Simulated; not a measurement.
## HCB, triplet: stretch scan

Starting geometry (PBE0/def2-TZVP stationary point for this spin, not checked as a minimum):

```xyz
3

B     0.0000    0.0000    1.2592
C     0.0000    0.0000   -0.0942
H     0.0000    0.0000   -1.1650
```

From there C2, H3 move together along the line of the two atoms named below, all else staying in place; atoms are numbered as listed. Energies are in eV, counted from the starting geometry at the same level.

Basis 6-31G. Correlated methods freeze the noble-gas cores. R marks a restricted (for open shells ROHF) determinant, U an unrestricted one.

Unrestricted rows (U) aren't spin-pure: their determinants' ⟨S²⟩ exceeds S(S+1) by up to 0.98, so they mix in states of higher spin. Coupled cluster chose its determinant by a search with trial CCSD, here up to 0.19 eV above the lowest Hartree–Fock solution of its kind, and MP2 stands on that determinant too. For open shells CISD and CISDTQ are restricted-active-space CI with the open shells as a complete middle space. A value is left out where its run failed or describes another state than the reference as far as symmetry and spin tell, or, spin-broken singlets apart, can't be checked. So is a cluster or MP2 value whose T1 reaches 0.2, or 0.1 on a determinant over 1 eV above the lowest, or whose CCSD ends far below full CI on such a determinant. The reference follows the lowest state, whose symmetry changes from Π to Σ⁻ or Δ between 1.504 and 1.621.

Full CI is exact within this basis and frozen core; it isn't the basis-set limit. The frozen core follows each run's orbitals, which can shift R against U totals by a few meV.

```
distance B1-C2 (Å)  full CI  unpaired electrons (full CI)  error RMP2  error UMP2  error UCCSD  error UCCSDT  error CISDTQ  error RCCSDT(Q)
             1.079    4.418                          2.03      -0.118      -0.181       -0.064        -0.005        -0.005           -0.001
             1.189    1.452                          2.04      -0.076      -0.133       -0.045        -0.004        -0.004            0.000
             1.353    0.000                          2.08       0.000       0.000        0.000         0.000         0.000            0.000
             1.504    0.240                          2.13       0.083       0.322        0.055         0.005         0.021            0.001
             1.621    0.795                          2.10       0.315       0.213       -0.038        -0.004        -0.001            0.000
             1.824    1.265                          2.12       0.408       0.302       -0.019        -0.003         0.001            0.001
             2.171    2.434                          2.18       0.599       0.549        0.013        -0.002         0.007            0.001
             2.483    3.400                          2.32       0.815       0.703        0.030        -0.004         0.015           -0.003
             2.926    4.379                          2.78           –       0.458        0.040        -0.001         0.058                –
             3.626    4.994                          3.64       0.441       0.139       -0.066         0.003         0.044            0.027
             4.569    5.112                          2.49       0.372           –            –             –        -0.002            0.001
```

Unpaired electrons are Σ n²(2−n)² over natural occupations. Errors are those of relative energies. In total energy the starting point itself misses full CI by: RMP2 0.709, UMP2 0.764, UCCSD 0.144, UCCSDT 0.010, CISDTQ 0.010, RCCSDT(Q) 0.001 eV.

Spread of the error over the points with a reference, to 4.569 Å (largest less smallest): UCCSDT 0.010 (10 of 11 points), RCCSDT(Q) 0.030 (10 of 11 points), CISDTQ 0.063, UCCSD 0.121 (10 of 11 points), UMP2 0.884 (10 of 11 points), RMP2 0.933 (10 of 11 points) eV.

Going outwards, the relative energy of UCCSD first misses by more than 0.043 eV (1 kcal/mol) at 1.504 Å.

Going outwards, the relative energy of CISDTQ first misses by more than 0.043 eV (1 kcal/mol) at 2.926 Å.

Timing: 254 timed runs behind this (inputs of 3 atoms) needed 0.09 s to 2.6 min of wall time each (median 1.3 s), on one thread of Arm Neoverse V2. For example: PBE0/6-31G (11 runs), 0.33 to 1.8 s each; PBE/6-31G (11 runs), 0.33 to 6 s each; CCSD(T)/6-31G (22 runs), 0.36 to 3.9 s each; CCSDT(Q)/6-31G (22 runs), 2.1 to 9 s each; CCSDTQ/6-31G (11 runs), 17 s to 2.6 min each. Launch command: `dft run in.yaml --threads 1 --pin off --events-out ev --progress --plain --max-ram 2393MiB`. Each time covers all that its run computed. The hosts were shared, and the program was a development build.
